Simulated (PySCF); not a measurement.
A molecule or molecular ion has these computed properties:

```
Quantity                                                                                              Value
-----------------------------------------------------------------------------------------------  ----------
orbital gap (r2SCAN/def2-TZVPD, PySCF; gas phase, geometry PBE-D3(BJ)/def2-TZVPD)                   3.17 eV
highest occupied level (PBE/def2-TZVPD, PySCF; gas phase, geometry r2SCAN-D4/def2-TZVPD)          -14.28 eV
orbital gap (CAM-B3LYP/def2-TZVPD, PySCF; gas phase, geometry PBE-D3(BJ)/def2-TZVPD)                7.40 eV
mean static polarisability (ωB97X/def2-TZVPD, PySCF; gas phase, geometry r2SCAN-D4/def2-TZVPD)   20.7 bohr³
highest occupied level (ωB97X/def2-TZVPD, PySCF; gas phase, geometry r2SCAN-D4/def2-TZVPD)        -17.77 eV
highest occupied level (CAM-B3LYP/def2-TZVPD, PySCF; gas phase, geometry PBE-D3(BJ)/def2-TZVPD)   -16.74 eV
orbital gap (PBE/def2-TZVPD, PySCF; gas phase, geometry r2SCAN-D4/def2-TZVPD)                       2.75 eV
highest occupied level (r2SCAN/def2-TZVPD, PySCF; gas phase, geometry r2SCAN-D4/def2-TZVPD)       -14.50 eV
highest occupied level (r2SCAN/def2-TZVPD, PySCF; gas phase, geometry PBE-D3(BJ)/def2-TZVPD)      -14.48 eV
```

Question: Which substance is it?
(A) HSi⁺ (SMILES [SiH+])
(B) H3GeISi (SMILES [SiH3][Ge][I])
(C) HI2Si⁺ (SMILES I[SiH+]I)
(D) CH6Si (SMILES C[SiH3])

Answer: A, HSi⁺ (SMILES [SiH+]). The others differ: HI2Si⁺ (SMILES I[SiH+]I) has highest occupied level -12.04 eV (PBE/def2-TZVPD, PySCF; gas phase, geometry B3LYP-D3(BJ)/def2-SVP) and highest occupied level -14.36 eV (CAM-B3LYP/def2-TZVPD, PySCF; gas phase, geometry B3LYP-D3(BJ)/def2-SVP); H3GeISi (SMILES [SiH3][Ge][I]) has highest occupied level -5.57 eV (PBE/def2-TZVPD, PySCF; gas phase, geometry B3LYP-D3(BJ)/def2-SVP) and orbital gap 1.39 eV (PBE/def2-TZVPD, PySCF; gas phase, geometry B3LYP-D3(BJ)/def2-SVP); CH6Si (SMILES C[SiH3]) has orbital gap 7.43 eV (PBE/def2-TZVPD, PySCF; gas phase, geometry B3LYP-D3(BJ)/def2-TZVP) and highest occupied level -7.90 eV (PBE/def2-TZVPD, PySCF; gas phase, geometry B3LYP-D3(BJ)/def2-TZVP).
